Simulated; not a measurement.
C6, relaxed as a singlet with RKS PBE0-D4/def2-SVP, starting from the GFN1-xTB geometry. Force threshold 0.02 eV/Å.

The restricted singlet is unstable towards broken spin symmetry in Hartree–Fock (as tested in another run); at PBE0-D4/def2-SVP this wasn't settled. Another isomer (singlet) lies 1.69 eV lower at PBE0-D4/def2-TZVP; other spin states weren't run for this one.

Start:

```xyz
6

C     0.3678   -0.1956    2.1784
C     0.6455   -0.1492   -0.4471
C    -0.8371   -0.0596   -1.0107
C    -0.7665    0.7215    0.0982
C     0.2747    0.0811    0.9349
C     0.3156   -0.3982   -1.7537
```

| step | energy (eV) | largest force component (eV/Å) | SCF passes |
| --- | --- | --- | --- |
| 1 | -6194.9986 | 2.848 | 31 |
| 2 | -6195.2333 | 1.210 | 39 |
| 3 | -6195.3266 | 0.854 | 39 |
| 4 | -6195.3575 | 0.726 | 38 |
| 5 | -6195.4053 | 0.770 | 42 |
| 6 | -6195.4216 | 0.351 | 39 |
| 7 (rejected) | -6195.4147 | 1.121 | 43 |
| 8 | -6195.4480 | 0.277 | 38 |
| 9 (rejected) | -6195.4294 | 0.915 | 38 |
| 10 | -6195.4582 | 0.244 | 37 |
| 11 | -6195.4633 | 0.403 | 39 |
| 12 | -6195.4727 | 0.635 | 39 |
| 13 | -6195.4944 | 0.963 | 39 |
| 14 | -6195.5429 | 1.602 | 39 |
| 15 | -6195.6466 | 2.028 | 39 |
| 16 | -6195.8021 | 2.221 | 37 |
| 17 | -6196.5827 | 2.679 | 43 |
| 18 | -6197.2636 | 1.881 | 41 |
| 19 (rejected) | -6197.0436 | 4.433 | 43 |
| 20 | -6197.4596 | 0.661 | 37 |
| 21 | -6197.5061 | 0.109 | 37 |
| 22 | -6197.5065 | 0.071 | 35 |
| 23 | -6197.5066 | 0.016 | 27 |

Force components are those of the run's own axes.

End:

Cartesian coordinates in Å:
```
C -0.178 0.253 1.754
C 0.843 -0.266 -0.548
C -0.710 0.078 -0.756
C -0.843 0.266 0.548
C 0.710 -0.078 0.756
C 0.178 -0.253 -1.754
```

Bonds lost: C2–C4 (atoms count from 1). Bonds formed: C1–C4 (atoms count from 1).

No frequencies were taken in this run, so the end may be a saddle point.

Hardware: 2 threads of Arm Neoverse V1 on a shared host. Wall time 40 s.
